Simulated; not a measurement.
Input (PBE0/def2-TZVP):

Input:
```yaml
crystal:
  periodic: [false, false, false]
  atoms:
    - {symbol: Si, position_ang: [0.13481390, -0.00182868, 0.00000152]}
    - {symbol: H, position_ang: [-0.95884006, -1.10354087, 0.01036727]}
    - {symbol: H, position_ang: [-0.92855461, 1.12914243, -0.01038861]}
basis:
  gaussian:
    orbitals: def2-TZVP
hamiltonian:
  xc: {name: PBE0}
total_charge: -1
magnetization: {spin_polarized: true, initial_magnetization: 1}
```

End of the output:

```
WARN dft: RAYON_NUM_THREADS=1 ignored (pool sized by the plan → 1); use --threads N
Functional definition: PBE0
integrals: 0.01 GiB planned
356 factors; their error is unknown
mean field: 0.11 GiB planned
mean field evaluation 1: about -7905.4026 eV, gradient 5.1e0 eV
mean field evaluation 2: about -7905.5203 eV, gradient 3.1e0 eV
mean field evaluation 4: about -7905.5687 eV, gradient 1.1e-1 eV
mean field evaluation 8: about -7905.6024 eV, gradient 9.6e-3 eV
mean field -7905.60235923 eV, -290.5255280919 hartree, gradient 1.4e-5 eV, S^2 0.758080; 0 other end points of the search recorded, 0 dependent functions left out
reference -7905.60238228 eV, -290.5255289391 hartree; 9, 8 occupied and 40, 41 virtual orbitals, 356 factors
Total energy: -7905.60238228 eV, -290.5255289391 hartree
```
